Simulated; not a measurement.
An input meant for the cluster Si3 (charge 0, singlet; atoms displaced at random, 0.08 Å in each coordinate).

```yaml
crystal:
  periodic: [false, false, false]
  atoms:
    - {symbol: Si, position_ang: [1.310100, -0.442442, 0.585667]}
    - {symbol: Si, position_ang: [-0.338390, -0.843588, -1.000908]}
    - {symbol: Si, position_ang: [-0.880910, 1.085584, 0.528344]}
basis:
  gaussian: {orbitals: def2-TZVP}
hamiltonian: {xc: {name: wB97M-V}, dispersion: rvv10}
scf: {omitted_lower_state_checks: [starts]}
```

```sh
$ dft run in.yaml --threads 4 --pin off --events-out ev --progress --plain --max-ram 3916MiB
```

Shortened log:

```
Error: invalid value for `hamiltonian.dispersion`: this functional's text states its nonlocal part
```

Task: Something in this input is off. What?

Result: The functional holds a nonlocal dispersion part already, so the dispersion key must go. The input was rejected before any iteration.

The run behind this (3 atoms in its input) lasted 0.05 s of wall time on 4 threads of Arm Neoverse V1. The host was shared, and the program was a development build.
